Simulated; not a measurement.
Input (B2PLYP/def2-TZVPD):

Input:
```yaml
crystal:
  periodic: [false, false, false]
  atoms:
    - {symbol: Li, position_ang: [-0.00000000, -0.00000000, -0.42396811]}
    - {symbol: H, position_ang: [0.00000000, 0.00000000, 1.27190434]}
basis:
  gaussian:
    orbitals: def2-TZVPD
hamiltonian:
  xc: {name: B2PLYP}
total_charge: -1
magnetization: {spin_polarized: true, initial_magnetization: 1}
correlation: {electrons: outside_noble_gas}
```

End of the output:

```
integrals: 0.00 GiB planned
265 factors; integrals over basis functions are off by at most 6.9e-4 eV
mean field: 0.06 GiB planned
mean field evaluation 1: about -218.8565 eV, gradient 2.1e0 eV
mean field evaluation 2: about -218.8565 eV, gradient 2.1e0 eV
mean field evaluation 4: about -219.1026 eV, gradient 5.5e-1 eV
mean field evaluation 8: about -219.1244 eV, gradient 7.9e-3 eV
mean field evaluation 16: about -219.1244 eV, gradient 4.0e-6 eV
mean field -219.12442825 eV, -8.0526742103 hartree, gradient 4.0e-6 eV, S^2 0.750736; 2 other end points of the search recorded, 0 dependent functions left out
1 core orbitals not correlated
reference -219.12454044 eV, -8.0526783333 hartree; 2, 1 occupied and 23, 24 virtual orbitals, 265 factors
second order -0.84808958 eV of doubles, -0.00000000 eV of singles
Total energy: -219.35352463 eV, -8.0610933470 hartree
```
